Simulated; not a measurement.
## A relaxation, step by step

C$_{3}$H$_{2}$O$_{2}$ (SMILES C#C.O=C=O), closed shell, PBE0-D4/def2-TZVP. Settings:

```yaml
hamiltonian: {xc: pbe0, dispersion: d4}
relax: {f_tol: 0.005, max_steps: 200}
```

Start (the SMILES describes the start alone):

```
atom    x (Å)    y (Å)    z (Å)
  C1  -0.5538  -0.2016  -1.3768
  C2   0.5583   0.3003  -1.3528
  H3  -1.5391  -0.6479  -1.3937
  H4   1.5436   0.7461  -1.3264
  O5   1.0728   0.4043   1.8431
  C6  -0.0030  -0.0654   1.8102
  O7  -1.0789  -0.5358   1.7965
```

```json
{"step": "1", "energy less the last (meV)": "73.3", "largest force component (eV/Å)": "1.738"}
{"step": "2", "energy less the last (meV)": "2.5", "largest force component (eV/Å)": "0.198"}
{"step": "3", "energy less the last (meV)": "0.7", "largest force component (eV/Å)": "0.092"}
{"step": "4", "energy less the last (meV)": "0.0", "largest force component (eV/Å)": "0.006"}
{"step": "5", "energy less the last (meV)": "0.0", "largest force component (eV/Å)": "0.004"}
```

Step 2, positions (Å) and forces (eV/Å):

```
atom       x       y       z      Fx      Fy      Fz
  C1  -0.541  -0.193  -1.455  -0.198  -0.094   0.017
  C2   0.550   0.299  -1.436   0.197   0.091   0.026
  H3  -1.515  -0.633  -1.467   0.137   0.064  -0.003
  H4   1.524   0.739  -1.412  -0.137  -0.063  -0.008
  O5   1.054   0.394   1.945  -0.107  -0.046  -0.023
  C6  -0.006  -0.071   1.917   0.006   0.002   0.012
  O7  -1.066  -0.536   1.908   0.102   0.045  -0.020
```

Step 3, positions (Å) and forces (eV/Å):

```json
{"atom": "C1", "x": "-0.542", "y": "-0.195", "z": "-1.385", "Fx": "-0.092", "Fy": "-0.044", "Fz": "-0.013"}
{"atom": "C2", "x": "0.549", "y": "0.296", "z": "-1.364", "Fx": "0.092", "Fy": "0.045", "Fz": "-0.008"}
{"atom": "H3", "x": "-1.512", "y": "-0.634", "z": "-1.399", "Fx": "-0.005", "Fy": "-0.001", "Fz": "-0.001"}
{"atom": "H4", "x": "1.520", "y": "0.734", "z": "-1.341", "Fx": "0.005", "Fy": "0.001", "Fz": "-0.001"}
{"atom": "O5", "x": "1.053", "y": "0.398", "z": "1.853", "Fx": "0.068", "Fy": "0.030", "Fz": "0.011"}
{"atom": "C6", "x": "-0.005", "y": "-0.067", "z": "1.824", "Fx": "-0.001", "Fy": "0.000", "Fz": "0.004"}
{"atom": "O7", "x": "-1.063", "y": "-0.533", "z": "1.814", "Fx": "-0.067", "Fy": "-0.030", "Fz": "0.008"}
```

Step 4, positions (Å) and forces (eV/Å):

```json
{"atom": "C1", "x": "-0.542", "y": "-0.194", "z": "-1.414", "Fx": "0.006", "Fy": "0.000", "Fz": "0.003"}
{"atom": "C2", "x": "0.550", "y": "0.297", "z": "-1.393", "Fx": "-0.006", "Fy": "0.000", "Fz": "0.005"}
{"atom": "H3", "x": "-1.513", "y": "-0.632", "z": "-1.429", "Fx": "-0.001", "Fy": "0.001", "Fz": "-0.002"}
{"atom": "H4", "x": "1.520", "y": "0.735", "z": "-1.370", "Fx": "0.001", "Fy": "-0.001", "Fz": "-0.002"}
{"atom": "O5", "x": "1.053", "y": "0.398", "z": "1.892", "Fx": "0.001", "Fy": "0.001", "Fz": "-0.004"}
{"atom": "C6", "x": "-0.005", "y": "-0.068", "z": "1.862", "Fx": "-0.001", "Fy": "-0.001", "Fz": "0.005"}
{"atom": "O7", "x": "-1.063", "y": "-0.535", "z": "1.852", "Fx": "0.000", "Fy": "0.000", "Fz": "-0.004"}
```

Last step (5):

```tsv
atom	x (Å)	y (Å)	z (Å)
C1	-0.5422	-0.1943	-1.4101
C2	0.5498	0.2968	-1.3891
H3	-1.5129	-0.6321	-1.4245
H4	1.5206	0.7342	-1.3658
O5	1.0529	0.3986	1.8863
C6	-0.0051	-0.0680	1.8568
O7	-1.0632	-0.5353	1.8465
```

Hardware: 4 CPU threads of an Intel Xeon Platinum 8488C, shared host. Wall time about 9 s.
